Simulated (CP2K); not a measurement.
# C2F3N (cyanotrifluoromethane): PBE/TZV2P-MOLOPT-PBE-GTH (core potential)

Aim: the energy change on altering one bond length of C2F3N (cyanotrifluoromethane) at PBE/TZV2P-MOLOPT-PBE-GTH (core potential), from 2 runs. 

The calculation is run with CP2K 2026.2.

1 further run of the same task is left out (it didn't finish).

## Step 1: The molecule

C2F3N: 6 atoms, total charge 0, spin state singlet. As SMILES, `N#CC(F)(F)F`. Geometry: relaxed at PBE0-D4/def2-TZVP.

Bond lengths: N1–C2 1.146 Å, C2–C3 1.481 Å, C3–F4 1.326 Å, C3–F5 1.326 Å, C3–F6 1.326 Å. Angles: N1–C2–C3 180.0°, C2–C3–F4 110.1°, C2–C3–F5 110.1°, C2–C3–F6 110.1°, F4–C3–F5 108.8°, F4–C3–F6 108.8°, F5–C3–F6 108.8°.

## Step 2: The energy at PBE/TZV2P-MOLOPT-PBE-GTH (core potential)

qs.inp reads:

```
&GLOBAL
  PROJECT qs
  RUN_TYPE ENERGY
  PRINT_LEVEL MEDIUM
&END
&FORCE_EVAL
  METHOD QS
  &DFT
    BASIS_SET_FILE_NAME BASIS_MOLOPT_UZH
    POTENTIAL_FILE_NAME POTENTIAL_UZH
    &QS
      METHOD GPW
      EPS_DEFAULT 1.0E-10
    &END
    &MGRID
      CUTOFF 400
      REL_CUTOFF 50
      NGRIDS 4
    &END
    &POISSON
      PERIODIC NONE
      POISSON_SOLVER MULTIPOLE
    &END
    &SCF
      SCF_GUESS ATOMIC
      EPS_SCF 1.0E-06
      MAX_SCF 150
      ADDED_MOS 5
      &DIAGONALIZATION
        ALGORITHM STANDARD
      &END
      &MIXING
        METHOD PULAY_MIXING
        ALPHA 0.2
        NBUFFER 4
      &END
    &END
    &XC
      &XC_FUNCTIONAL PBE
      &END
    &END
    &PRINT
      &MOMENTS
        PERIODIC F
        REFERENCE COM
        MAX_MOMENT 1
      &END
      &MO ON
        ENERGIES T
        OCCUPATION_NUMBERS T
        NDIGITS 6
        &EACH
          QS_SCF 0
        &END
        ADD_LAST NUMERIC
      &END
      &HIRSHFELD OFF
      &END
    &END
  &END
  &SUBSYS
    &CELL
      ABC 9.3 9.9 9
      PERIODIC NONE
    &END
    &COORD
      UNIT bohr
      N      1.9314891    -3.2221720     1.6884703
      C      0.9187848    -1.5318120     0.7895276
      C     -0.3900395     0.6530893    -0.3726540
      F     -2.4868796    -0.1054467    -1.5161273
      F      1.0988757     1.7517761    -2.0626361
      F     -0.9924842     2.3334338     1.3863031
    &END
    &TOPOLOGY
      &CENTER_COORDINATES
      &END
    &END
    &KIND N
      BASIS_SET TZV2P-MOLOPT-PBE-GTH-q5
      POTENTIAL GTH-PBE-q5
    &END
    &KIND C
      BASIS_SET TZV2P-MOLOPT-PBE-GTH-q4
      POTENTIAL GTH-PBE-q4
    &END
    &KIND F
      BASIS_SET TZV2P-MOLOPT-PBE-GTH-q7
      POTENTIAL GTH-PBE-q7
    &END
  &END
&END
```

Command:

```bash
$ OMP_NUM_THREADS=1 cp2k.psmp qs.inp > qs.out
```

Output:

```text
CP2K| version string:                                       CP2K version 2026.2
[...]
 GLOBAL| Method name                                                        CP2K
[...]
 GLOBAL| Run type                                                         ENERGY
[...]
 DFT| Spin restricted Kohn-Sham (RKS) calculation                            RKS
 DFT| Multiplicity                                                             1
[...]
 DFT| Charge                                                                   0
[...]
 FUNCTIONAL| PBE:
 QS| Method:                                                                 GPW
[...]
 QS| Density cutoff [a.u.]:                                                200.0
[...]
 QS| Relative density cutoff [a.u.]:                                        25.0
[...]
                             - Atoms:                                          6
[...]
                             - Spherical basis functions:                    174
[...]
 Number of electrons:                                                         34
[...]
     1 NoMix/Diag. 0.20E+00    0.8     0.85873221       -94.0099443850 -9.40E+01
[...]
    21 Pulay/Diag. 0.20E+00    0.9     0.00000095       -94.0057205392 -9.10E-06
  *** SCF run converged in    21 steps ***
[...]
  Overlap energy of the core charge distribution:               0.00000877981460
  Self energy of the core charge distribution:               -244.57078262831288
  Core Hamiltonian energy:                                     69.87996215491327
  Hartree energy:                                             100.58814232872868
  Exchange-correlation energy:                                -19.90305117429846
  Total energy:                                               -94.00572053915479
[...]
                     Mulliken Population Analysis
 #  Atom  Element  Kind  Atomic population                           Net charge
       1     N        1          5.526122                             -0.526122
       2     C        2          3.608316                              0.391684
       3     C        2          3.133437                              0.866563
       4     F        3          7.244019                             -0.244019
       5     F        3          7.243886                             -0.243886
       6     F        3          7.244220                             -0.244220
 # Total charge                             34.000000                  0.000000
[...]
  Dipole moment [Debye]
    X= -0.6900643E+00 Y=  0.1149626E+01 Z= -0.6134440E+00  Total=      1.4744971
 ENERGY| Total FORCE_EVAL ( QS ) energy [hartree]            -94.005720539154794
[...]
```

Wall time 21 s (1 thread of Intel Xeon 6975P-C (Granite Rapids), shared host); peak memory 1 GiB.

## Step 3: The distorted shape, same level

job.inp reads:

```
&GLOBAL
   PROJECT job
   RUN_TYPE ENERGY
   PRINT_LEVEL MEDIUM
&END GLOBAL
&FORCE_EVAL
   METHOD QS
   &DFT
      BASIS_SET_FILE_NAME BASIS_MOLOPT_UZH
      POTENTIAL_FILE_NAME POTENTIAL_UZH
      CHARGE 0
      MULTIPLICITY 1
      # Quickstep
      &QS
         METHOD GPW
         EPS_DEFAULT 1.0E-10
      &END QS
      # real-space grids
      &MGRID
         CUTOFF 400
         REL_CUTOFF 50
         NGRIDS 4
      &END MGRID
      &POISSON
         PERIODIC NONE
         POISSON_SOLVER MULTIPOLE
      &END POISSON
      &SCF
         SCF_GUESS ATOMIC
         EPS_SCF 1.0E-06
         MAX_SCF 30
         &OT ON
            MINIMIZER CG
            PRECONDITIONER FULL_ALL
         &END OT
         &OUTER_SCF
            EPS_SCF 1.0E-06
            MAX_SCF 10
         &END OUTER_SCF
      &END SCF
      # exchange and correlation
      &XC
         &XC_FUNCTIONAL PBE
         &END XC_FUNCTIONAL
      &END XC
      &PRINT
         &MOMENTS
            PERIODIC F
            REFERENCE COM
            MAX_MOMENT 1
         &END MOMENTS
         &MO_CUBES
            NLUMO 3
            NHOMO -1
            WRITE_CUBE F
         &END MO_CUBES
         &HIRSHFELD OFF
         &END HIRSHFELD
      &END PRINT
   &END DFT
   # structure
   &SUBSYS
      # vacuum box
      &CELL
         ABC [angstrom] 9.5 10.1 9.7
         PERIODIC NONE
      &END CELL
      &COORD
         N      0.391786    -2.170216     1.608934
         C     -0.144114    -1.275716     1.133234
         C     -0.836714    -0.119516     0.518234
         F     -1.946314    -0.520916    -0.086866
         F      0.581500     0.927000    -1.091500
         F     -1.155514     0.769684     1.449034
      &END COORD
      &TOPOLOGY
         &CENTER_COORDINATES
         &END CENTER_COORDINATES
      &END TOPOLOGY
      &KIND N
         BASIS_SET TZV2P-MOLOPT-PBE-GTH-q5
         POTENTIAL GTH-PBE-q5
      &END KIND
      &KIND C
         BASIS_SET TZV2P-MOLOPT-PBE-GTH-q4
         POTENTIAL GTH-PBE-q4
      &END KIND
      &KIND F
         BASIS_SET TZV2P-MOLOPT-PBE-GTH-q7
         POTENTIAL GTH-PBE-q7
      &END KIND
   &END SUBSYS
&END FORCE_EVAL
```

Command:

```bash
$ OMP_NUM_THREADS=1 cp2k.psmp -i job.inp > job.out 2>&1
```

Output:

```text
CP2K| version string:                                       CP2K version 2026.2
[...]
 GLOBAL| Method name                                                        CP2K
[...]
 GLOBAL| Run type                                                         ENERGY
[...]
 DFT| Spin restricted Kohn-Sham (RKS) calculation                            RKS
 DFT| Multiplicity                                                             1
[...]
 DFT| Charge                                                                   0
[...]
 FUNCTIONAL| PBE:
 QS| Method:                                                                 GPW
[...]
 QS| Density cutoff [a.u.]:                                                200.0
[...]
 QS| Relative density cutoff [a.u.]:                                        25.0
[...]
                             - Atoms:                                          6
[...]
                             - Spherical basis functions:                    174
[...]
 Number of electrons:                                                         34
[...]
     1 OT CG       0.15E+00    0.8     0.16808861       -90.5868481678 -9.06E+01
[...]
    13 OT CG       0.13E+00    0.8     0.00000046       -93.8706217555 -3.62E-10
  *** SCF run converged in    13 steps ***
[...]
  Overlap energy of the core charge distribution:               0.00000877523613
  Self energy of the core charge distribution:               -244.57078262831288
  Core Hamiltonian energy:                                     69.12046707932593
  Hartree energy:                                             101.22623343346100
  Exchange-correlation energy:                                -19.64654841519215
  Total energy:                                               -93.87062175548195
[...]
                     Mulliken Population Analysis
 #  Atom  Element  Kind  Atomic population                           Net charge
       1     N        1          5.475529                             -0.475529
       2     C        2          3.552715                              0.447285
       3     C        2          3.253380                              0.746620
       4     F        3          7.168306                             -0.168306
       5     F        3          7.381190                             -0.381190
       6     F        3          7.168879                             -0.168879
 # Total charge                             34.000000                 -0.000000
[...]
  Dipole moment [Debye]
    X= -0.2744505E+01 Y= -0.7741255E+00 Z=  0.2065119E+01  Total=      3.5208369
[...]
 WARNING : did not converge in ot_eigensolver
 number of iterations          299  exceeded maximum
 current gradient / target gradient   1.2485965528517723E-004  /    1.0000000000000001E-005
[...]
 HOMO - LUMO gap [eV] :    1.136546
 ENERGY| Total FORCE_EVAL ( QS ) energy [hartree]            -93.870621755481949
[...]
```

Wall time 58 s (1 thread of Intel Xeon 6975P-C (Granite Rapids), shared host); peak memory 0.8 GiB.

## Step 4: Outcome

Level: PBE/TZV2P-MOLOPT-PBE-GTH (core potential).

```
                                                         quantity         value
                                        first shape: total energy  -94.00572 Eh
                                       first shape: dipole moment        1.47 D
                                         first shape: HOMO energy      -9.63 eV
                                         first shape: LUMO energy      -1.90 eV
                                       first shape: HOMO–LUMO gap       7.73 eV
                                    distorted shape: total energy  -93.87062 Eh
                                   distorted shape: dipole moment        3.52 D
                                     distorted shape: HOMO energy      -7.87 eV
                                     distorted shape: LUMO energy      -6.73 eV
                                   distorted shape: HOMO–LUMO gap       1.14 eV
energy change with the C3–F5 bond stretched from 1.326 to 2.387 Å      3.676 eV
```

In words: One bond (distorted shape) is far stretched, which a spin-restricted single reference describes badly; a broken-symmetry solution may lie lower. With the C3–F5 bond stretched from 1.326 to 2.387 Å the energy rises by 3.68 eV (355 kJ/mol). The first shape isn't relaxed at this level, so the change isn't measured from a minimum. A restricted reference can't describe the breaking bond well at this length.
